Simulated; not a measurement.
Cartesian coordinates in Å:
```
C -0.6330 -0.2226 0.4266
C 0.5188 0.5799 -0.1635
S 1.3693 -0.8335 -0.9506
S -0.6030 -1.5641 -0.8144
H -1.5930 0.2927 0.4674
H -0.3809 -0.6271 1.4083
H 0.1743 1.2735 -0.9325
H 1.1475 1.1013 0.5587
```

Charge 0, multiplicity 1.

Question: List the CAM-B3LYP/def2-TZVPP orbital energies in eV. (An estimate is asked.)

Answer: The calculation gave: Occupied: -2420.26, -2420.26, -280.07, -280.07, -218.22, -218.22, -162.84, -162.84, -162.74, -162.74, -162.53, -162.53, -25.96, -21.21, -21.18, -17.39, -15.16, -14.54, -12.87, -12.52, -10.65, -10.35, -9.49, -7.17. Lowest empty: -0.27, 0.87, 2.37, 2.84, 3.24, 3.88, 4.19, 5.35.
